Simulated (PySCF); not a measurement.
Homolysis of single bonds, series allyl-X. Isolated molecules, 0 K electronic values unless said otherwise. One relaxed conformer stands for each flexible species; it need not be the lowest. Strings in code marks are SMILES.

Computed with PBE0-D4/def2-TZVP in PySCF. 

A: radical fragment (`C#[C]`)
B: radical fragment (`[CH2]CO`)
C: radical fragment (`[CH2]O`)
D: radical fragment (`B[CH2]`)

A design calls for the highest highest occupied spin orbital in this set. Which member fits?

C (-5.19 eV); next is B (-6.37 eV).
